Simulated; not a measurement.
Compare A (`C=COCCO`) with its isomer B (`C=COCOC`).

Gas-phase electronic energies from the program, PBE0-D4/def2-TZVP geometries. CCSD(T)/CBS adds triple-zeta CCSD(T) − MP2 to the extrapolated MP2 energy (def2 sets, frozen cores). Functionals use def2-TZVPP. B3LYP here is the variant with VWN-RPA as its local correlation; programs differ in this. One conformer a species, not always the lowest.

Problem. Which isomer does CCSD(T)/CBS put lower? Give the gap. (Estimate.)

Solution. Computed: A, by 30.5 kJ/mol.

Problem. Give E(B) − E(A) in kJ/mol with HF/def2-TZVPP, PBE0-D4, B2PLYP, B3LYP-D4, r2SCAN-D4, MP2/def2-TZVPP, ωB97M-V. (Estimate.)

Solution. Computed: HF/def2-TZVPP 19.7, PBE0-D4 28.4, B2PLYP 25.2, B3LYP-D4 23.1, r2SCAN-D4 25.7, MP2/def2-TZVPP 31.2, ωB97M-V 27.6. None reverses the order clearly.

Largest T1 diagnostic: 0.012.

In def2-TZVPP, CCSD(T) changes the Hartree–Fock value by +7.6 kJ/mol (the triples alone add −0.1 kJ/mol) and MP2 changes it by +11.5 kJ/mol.

Wall-clock times of runs on species here (14 atoms): PBE0-D4/def2-TZVPP single point (2 runs), 1.8 to 2.7 s each; PBE0-D4/def2-TZVP relaxation (2 runs), 9 to 10 s each. They ran on one NVIDIA H100 GPU, with 2 threads of AMD EPYC 7R13. The hosts and some GPUs were shared, so the times are rough. The program was a development build.
